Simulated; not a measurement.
Hydrogen shift through a shuttle

Start structure (CH$_{5}$NOS, closed shell), relaxed at PBE0-D4/def2-TZVP:

H1  (0.155, -0.737, -0.773)
S2  (0.558, 0.075, -1.822)
C3  (0.437, 1.557, -0.899)
H4  (0.715, 2.434, -1.511)
O5  (0.101, 1.667, 0.252)
H6  (-0.403, -0.299, 1.228)
N7  (-0.417, -1.271, 0.932)
H8  (-1.354, -1.631, 1.061)
H9  (0.207, -1.796, 1.532)
(Å)

The step: CH₂OS ([O][CH][SH]) + NH₃ → CH₂OS ([OH][CH][S]) + NH₃; bonds formed: H1–N7, O5–H6; bonds broken: H1–S2, H6–N7. Program: an electronic-structure code. Basis: def2-TZVPP and def2-QZVPP. Cores are frozen in the correlated methods. Extrapolation: Hartree–Fock as exp(−7.88 √X), correlation as X^−2.97. Energies below are by CCSD(T) at an estimated basis limit (MP2 extrapolated from triple and quadruple zeta, plus CCSD(T) − MP2 in triple zeta).

(1) What are the electronic barrier and the energy of the step, from the start structure to the end structure? (To be estimated.)

T1 diagnostic: at most 0.017.

## Answers

(1) The calculation gives: Barrier 5.38 kcal/mol; step energy -4.75 kcal/mol (downhill); reverse barrier, their difference, 10.13 kcal/mol. Barrier and step energy count from the start structure, the reverse barrier from the end structure.

The saddle point: One imaginary mode of 582i cm⁻¹.
| pair | start (Å) | saddle (Å) | end (Å) |
| --- | --- | --- | --- |
| H1–N7 | 1.88 | 1.27 | 1.02 |
| O5–H6 | 2.25 | 1.85 | 1.03 |
| H1–S2 | 1.39 | 1.67 | 2.70 |
| H6–N7 | 1.02 | 1.03 | 1.62 |

Zero-point energy (harmonic, PBE0-D4): ZPE is 41.14 kcal/mol at the start and 40.51 kcal/mol at the saddle, so the barrier goes from 5.38 to 4.76 kcal/mol.

First-order rate constant out of the start structure at 298 K by transition-state theory, with harmonic vibrational free energies alone and no tunnelling: ΔA‡ = 5.79 kcal/mol, so k = (kB T/h) exp(−ΔA‡/kB T) ≈ 10^9 s⁻¹ (an order of magnitude at best: rotation, the number of equivalent paths and anharmonicity are left out).

Labels in which every atom is bracketed show which atoms are joined, not bond orders.

For scale, one of the runs: CCSD(T)/def2-TZVPP, 205 basis functions (an equivalent command: `dft run in.yaml --threads 4`). Hardware: 4 CPU threads, shared host. Wall time 52 s; peak host memory 2.7 GiB.
